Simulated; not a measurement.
Basis-set extrapolation for `C=C(F)C(=N)O` (PBE0-D4/def2-TZVP geometry, frozen core, the Gaussian-basis code of the program). Multiplicity 1, RHF reference.

```csv
,def2-TZVPP,def2-QZVPP
HF,-344.793734,-344.808923
MP2 correlation,-1.155657,-1.243972
CCSD(T) correlation,-1.226094,not run
```

Energies in hartree. Use E(X) = E(∞) + A·exp(−7.88·√X) for Hartree–Fock and E(X) = E(∞) + B·X^(−2.97) for correlation, with X = 3 and 4, and add CCSD(T) minus MP2 of the smaller set to the MP2 limit.

**Question.** What is the CCSD(T) energy at the basis-set limit?

**Answer.** HF limit: -344.808923 + (-0.015189) × 0.13774 = -344.81102. MP2 limit: -1.243972 + (-0.088315) × 0.74074 = -1.30939. Higher-order term: -1.226094 − (-1.155657) = -0.07044. Total: -346.19085 hartree, 4.65 eV below CCSD(T)/def2-TZVPP.

Wall-clock times of runs on this molecule (10 atoms): PBE0-D4/def2-TZVPP single point, 2 s; CCSD(T)/def2-TZVPP single point, 2.5 min. They ran on 4 threads of Arm Neoverse V2. The hosts were shared, and the program was a development build.
